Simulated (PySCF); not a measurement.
The PySCF input:
```python
from pyscf import gto, scf, dft

mol = gto.Mole()
mol.atom = '''
    N    -0.00000000   -0.00000000   -0.12795737
    H     0.00000000    0.00000000    0.89570158
'''
mol.basis = 'def2-tzvp'
mol.spin = 2
mol.verbose = 4
mol.build()

mf = dft.ROKS(mol)
mf.xc = 'camb3lyp'
mf.kernel()
mf.analyze()
```

### Question
Estimate the number of basis functions that CAMB3LYP/def2-TZVP in PySCF returns for this input.

### Answer
37

### Question
What nuclear repulsion energy does CAMB3LYP/def2-TZVP give?

### Answer
3.6186 Eh

### Question
What total energy does CAMB3LYP/def2-TZVP give?

### Answer
-55.2158 Eh

### Question
Estimate the dipole moment that CAMB3LYP/def2-TZVP returns for this input.

### Answer
1.64 D

These values belong to the state on which the SCF converged, which isn't shown to be the lowest.
